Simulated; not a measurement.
in.yaml

```yaml
crystal:
  periodic: [false, false, false]
  atoms:
    - {symbol: C, position_ang: [0.097117, -1.093906, 0.605854]}
    - {symbol: Si, position_ang: [-0.067757, 0.268073, 1.695904]}
    - {symbol: Ge, position_ang: [0.008863, 0.076272, -0.800348]}
    - {symbol: H, position_ang: [0.091972, 0.068656, 3.204775]}
basis:
  gaussian: {orbitals: cc-pVDZ}
magnetization: {spin_polarized: true, initial_magnetization: 1}
hamiltonian: {xc: {name: wB97M-V}}
output: {forces: true, orbitals: {seedname: orbitals}}
```

```sh
$ dft run in.yaml --threads 1 --pin off --events-out ev --progress --plain --max-ram 2393MiB
```

The program prints:

```
  # Of w^i u^j: cxij and so on, Table III.
  gx(w, u) = 1 - cx + cx01*u + cx10*w
  gss(w, u) = css00 + css04*u^4 + css10*w + css20*w^2 + css43*w^4*u^3
  gos(w, u) = cos00 + cos10*w + (cos20 + cos21*u)*w^2 + (cos60 + cos61*u)*w^6
      + integral(e_c_pw_mod_opposite_spin*gos(b97_w_opposite, b97_u_opposite)) + vv10(b, c)
689 factors; integrals over basis functions are off by at most 1.1e-3 eV
201 factors; integrals over basis functions are off by at most 7.8e-6 eV
mean field evaluation 1: about -65433.8148 eV, gradient 3.3e1 eV
mean field evaluation 2: about -65425.9291 eV, gradient 4.6e1 eV
mean field evaluation 4: about -65439.9655 eV, gradient 1.0e0 eV
mean field evaluation 8: about -65440.0145 eV, gradient 1.3e-1 eV
mean field evaluation 16: about -65440.0163 eV, gradient 6.4e-3 eV
mean field -65440.01626184 eV, -2404.8762407864 hartree, gradient 2.6e-5 eV, S^2 0.776096; 0 other end points of the search recorded, 0 dependent functions left out
the calculation of the forces begins
reference -65440.01629586 eV, -2404.8762420366 hartree; 27, 26 occupied and 37, 38 virtual orbitals, 689 factors
Total energy: -65440.01629586 eV, -2404.8762420366 hartree
Atom 0 at     0.097117    -1.093906     0.605854 Å, force    -0.014694     0.147789     0.119201 eV/Å
Atom 1 at    -0.067757     0.268073     1.695904 Å, force     0.084236    -0.202536     0.481870 eV/Å
Atom 2 at     0.008863     0.076272    -0.800348 Å, force    -0.010283    -0.008337    -0.344465 eV/Å
Atom 3 at     0.091972     0.068656     3.204775 Å, force    -0.059259     0.063083    -0.256606 eV/Å
Dipole moment:    -0.026613     0.264640    -0.027815 e Å
```

Forces (eV/Å):
```
C   -0.015  0.148  0.119
Si   0.084 -0.203  0.482
Ge  -0.010 -0.008 -0.344
H   -0.059  0.063 -0.257
```

Ran on 1 thread of Arm Neoverse V1, shared host: 22 s wall, 0.28 GiB peak host memory.
